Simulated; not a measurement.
A set of cells, compared by their lattice constants.

Cell A: Si (diamond, Fd-3m), 2 atoms in the cell, k-point mesh 10×10×10 on the run's own vectors.
```xyz
2
Lattice="0.0000 2.7350 2.7350 2.7350 0.0000 2.7350 2.7350 2.7350 0.0000" Properties=species:S:1:pos:R:3 pbc="T T T"
Si     4.1025     4.1025     4.1025
Si     2.7350     2.7350     2.7350
```

Cell B: Si7C (P-43m), 8 atoms in the cell; this is a hypothetical ordered cell, made from the conventional cell of diamond-type silicon by replacing one of its eight atoms with carbon, k-point mesh 6×6×6 on the run's own vectors.
```xyz
8
Lattice="5.1957 0.0000 0.0000 0.0000 5.1957 0.0000 0.0000 0.0000 5.1957" Properties=species:S:1:pos:R:3 pbc="T T T"
C      2.5978     2.5978     2.5978
Si     1.4311     3.7645     3.7645
Si     2.5978     0.0000     0.0000
Si     1.4311     1.4311     1.4311
Si     0.0000     2.5978     0.0000
Si     3.7645     3.7645     1.4311
Si     0.0000     0.0000     2.5978
Si     3.7645     1.4311     3.7645
```

Plane-wave PAW calculations with the program, its default PAW set. Each column's cells are at rest at that level. Cells are local rest points, mostly with their start's symmetry. The meshes named are those of the closing points. Distinct lengths of the conventional cell; for sheets those of the run's cell.

Values (Å):

```
cell    PBE  r2SCAN (own geometry)
----  -----  ---------------------
A     5.470                  5.444
B     5.196                  5.172
```

With PBE the first length of A exceeds that of B by 0.274 Å. With r2SCAN (own geometry) the first length of A exceeds that of B by 0.272 Å.
